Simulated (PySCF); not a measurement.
CH₃S, SMILES C[S] (connectivity only; charge and spin as stated), charge -1, multiplicity 1. Heavy atoms are numbered as in [CH3:1][S:2]. Hydrogens are named by the atom that carries them.

The structure is a stationary point at PBE0-D3(BJ)/def2-TZVPD. The spin state was assumed, not searched. The isomer is the one that the SMILES or the coordinates give; other isomers of the formula were not compared.

Method: PBE/def2-TZVPD (PySCF).

Mulliken values depend strongly on the basis, most of all with diffuse functions as here. ESP charges are fitted to the potential on shells at 1.4 to 2.0 van der Waals radii. Atomic charges (e), one atom of each kind:

```json
[
 {"atom": "C1 (CH3)", "IAO": "-0.50", "ESP fit": "0.18", "meta-Löwdin": "?", "Mulliken": "-0.45"},
 {"atom": "S2", "IAO": "-0.84", "ESP fit": "-1.04", "meta-Löwdin": "?", "Mulliken": "-0.90"},
 {"atom": "H on C1", "IAO": "0.11", "ESP fit": "-0.04", "meta-Löwdin": "?", "Mulliken": "0.12"}
]
```

**Question.** Fill in the missing entries. (An estimate is asked for; the answer gives what the named calculation found.)

**Answer.** 
- C1 (CH3), meta-Löwdin: -0.41
- S2, meta-Löwdin: -0.83
- H on C1, meta-Löwdin: 0.08
